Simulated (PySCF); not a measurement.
Species: C₅H₈O.
Bonds: C1–C2 (double), C2–C3 (double), C3–C4, C4–O5, O5–C6. Hydrogens: H7, H8 on C1; H9 on C3; H10, H11 on C4; H12, H13, H14 on C6.

An MMFF94s structure was refined with PBE0-D3(BJ)/def2-SVP geometry optimisation, gas phase in PySCF. Its MMFF94s values:

```json
{"coordinate": "C1=C2", "MMFF94s": "1.297 Å"}
{"coordinate": "C1–H7", "MMFF94s": "1.084 Å"}
{"coordinate": "C2=C3", "MMFF94s": "1.301 Å"}
{"coordinate": "C3–C4", "MMFF94s": "1.493 Å"}
{"coordinate": "C3–H9", "MMFF94s": "1.086 Å"}
{"coordinate": "C4–O5", "MMFF94s": "1.426 Å"}
{"coordinate": "C4–H10", "MMFF94s": "1.096 Å"}
{"coordinate": "O5–C6", "MMFF94s": "1.421 Å"}
{"coordinate": "C6–H12", "MMFF94s": "1.094 Å"}
{"coordinate": "C6–H13", "MMFF94s": "1.093 Å"}
{"coordinate": "C1–C2–C3", "MMFF94s": "179.8°"}
{"coordinate": "C2–C3–C4", "MMFF94s": "125.2°"}
{"coordinate": "C3–C4–O5", "MMFF94s": "107.8°"}
{"coordinate": "C4–O5–C6", "MMFF94s": "111.5°"}
{"coordinate": "C2–C3–C4–O5", "MMFF94s": "140°"}
{"coordinate": "C3–C4–O5–C6", "MMFF94s": "-179°"}
```

How do these coordinates change at the PBE0-D3(BJ)/def2-SVP level?

```csv
coordinate,PBE0-D3(BJ)/def2-SVP (Å or °),change
O5–C6,1.392,-0.029
C4–O5,1.397,-0.029
C4–H10,1.113,+0.017
C6–H12,1.109,+0.015
C3–H9,1.098,+0.012
C1=C2,1.308,+0.011
C1–H7,1.095,+0.011
C2=C3,1.309,+0.008
C6–H13,1.099,+0.006
C3–C4,1.498,+0.005
C4–O5–C6,113.1,+1.6
C3–C4–O5,109.1,+1.3
C2–C3–C4,124.2,-1.0
C1–C2–C3,179.4,-0.4
C2–C3–C4–O5,131,-9
C3–C4–O5–C6,177,-4
```

The energy falls by 0.097 eV over 8 energy and gradient evaluations, the largest force component goes from 0.0190 to 3.1e-04 Eh/bohr, and the atoms move by 0.117 Å rms after alignment. Among the bonds, C4–O5 and O5–C6 change most and about equally (-0.029 Å). Bonds longer at the end by more than 0.005 Å: 11 of 13; shorter: 2. Among the dihedrals that turn most is C2–C3–C4–H11, from 20° to 9°. Rotational constants go from 18150, 1367, 1341 to 17011, 1385, 1362 MHz.

The run used 124 basis functions and 56 SCF cycles in all. The force-field search had found conformers at 0.0, 0.3, 2.5 kcal/mol (up to eight listed); the lowest was the start. The run took 34 s on one thread of an Arm Neoverse V2, no GPU, on a shared host, and the process peaked at 0.49 GiB of memory.

No PBE0-D3(BJ)/def2-SVP frequencies stand behind this structure, so it isn't proved a minimum. The numbers are those of one conformer.
